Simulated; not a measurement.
The same path of CH5AlO + H2 (10 atoms, charge 0, multiplicity 1) was run twice with different band settings. Lost on the way: Al1–C2, H9–H10. Made: Al1–H9, C2–H10.

Theory: RKS PBE-D4/6-31G*.

Relaxed end points:

```xyz
10
Properties=species:S:1:pos:R:3
Al -0.037 0.003 0.235
C -0.145 0.301 2.180
H -1.090 -0.044 2.633
H 0.685 -0.213 2.697
H -0.047 1.377 2.415
H 1.329 -0.208 -0.568
O -1.432 0.042 -0.796
H -2.304 0.185 -0.384
H 0.243 -2.820 0.533
H 0.127 -2.615 1.248
```

```xyz
10
Properties=species:S:1:pos:R:3
Al -0.065 -0.711 -0.442
C 0.023 -0.192 2.557
H -1.057 0.020 2.523
H 0.372 -0.174 3.602
H 0.573 0.579 1.992
H 1.286 0.120 -0.606
O -1.526 0.186 -0.704
H -2.359 -0.319 -0.668
H -0.139 -2.299 -0.214
H 0.223 -1.201 2.154
```

Common settings: movable images 7; climbing image yes; optimiser quadratic models (default); start path through a guess of the saddle point; force threshold 0.05 eV/Å; iteration limit 60; end points relaxed.

| run | spring |
| --- | --- |
| 1 | 5.0 eV/Å² |
| 2 | 20.0 eV/Å² |

(1) What does each run give, and how far can it be trusted?

Results:

(1) Run 1: converged after 21 iterations, highest image 1.200 eV above the first end. Beside the main top the profile has a ripple of under 15 meV (maxima at images 1, 4), which may be a very shallow well or noise. A structure lower than the last end lies on the path between it and the top, so the climb from that side starts below the end, which may itself be a saddle point or a shallow side well. Neighbouring images differ by up to 1.4 eV, so the band resolves the path poorly. A vibrational analysis at the climbing image gives one clearly imaginary mode, 1284i cm⁻¹: a first-order saddle point.
Run 2: converged after 21 iterations, highest image 1.200 eV above the first end. Beside the main top the profile has a ripple of under 15 meV (maxima at images 1, 4), which may be a very shallow well or noise. A structure lower than the last end lies on the path between it and the top, so the climb from that side starts below the end, which may itself be a saddle point or a shallow side well. Neighbouring images differ by up to 1.4 eV, so the band resolves the path poorly. Another band between the same ends (7 images) ends at a top of the same energy, where a vibrational analysis finds 1 clearly imaginary mode.
The orbitals stay closed-shell, which can raise the energy where a bond breaks towards radicals; this wasn't checked here.

Wall time of the runs: PBE-D4/6-31G* relaxation (2 runs, 10 atoms), 33 to 40 s each; PBE-D4/6-31G* vibrational analysis, 75 s; PBE-D4/6-31G* path search (2 runs, 10 atoms), 4.7 min each. They ran on one thread of Arm Neoverse V1. Launch command: `dft run input.yaml --threads 1 --pin off --max-ram 2048MiB --backend cpu --events-out ev --progress --plain --runs-dir out`. Each time covers all that its run computed. The hosts were shared, and the program was a development build.
